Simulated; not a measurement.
Reaction: N2O (SMILES N#[N+][O-]) → N2O (parent SMILES N#[N+][O-], triplet)
Each species at its own B3LYP-D3(BJ)/def2-TZVP minimum.

Total energies in hartree. UHF or UKS for unpaired electrons; spin-orbit terms are left out. Cores are frozen in correlated methods. No relativity. The UHF reference of N2O (parent SMILES N#[N+][O-], triplet) is spin-contaminated (<S^2> up to 0.20 over the pure value in the sets run). The spin of N2O (parent SMILES N#[N+][O-], triplet) was assumed, and the state is the lowest solution found for it.

| species | HF/cc-pVTZ | CCSD(T)/cc-pVTZ | HF/cc-pVQZ | CCSD(T)/cc-pVQZ | CCSDT(Q)/cc-pVTZ |
|---|---|---|---|---|---|
| 1: N2O (nitrous oxide, SMILES [N+](#N)[O-]) | -183.75101 | -184.40680 | -183.76445 | -184.46145 | -184.40945 |
| 2: N2O (parent SMILES N#[N+][O-], triplet) | -183.69124 | -184.28724 | -183.70482 | -184.34049 | -184.29170 |

Problem. Work out the adiabatic triplet-singlet gap (0 K, harmonic B3LYP-D3(BJ) zero-point energies) in kcal/mol: take Hartree-Fock from cc-pVQZ, extrapolate the CCSD(T) correlation energy as X^-3 (X = 3, 4), and add CCSDT(Q) - CCSD(T) in cc-pVTZ. The further terms named in the bracket sum to -0.00405 hartree. 1 hartree = 627.51 kcal/mol.

Solution. 
Species 1: correlation (64·(-0.69700) - 27·(-0.65579))/37 = -0.72707; step -0.00265; E1 = -183.76445 + (-0.72707) + (-0.00265) = -184.49417
Species 2: correlation (64·(-0.63567) - 27·(-0.59600))/37 = -0.66462; step -0.00446; E2 = -183.70482 + (-0.66462) + (-0.00446) = -184.37390
-1·E1 +1·E2 -0.00405 = 0.11622 hartree = 72.9 kcal/mol.
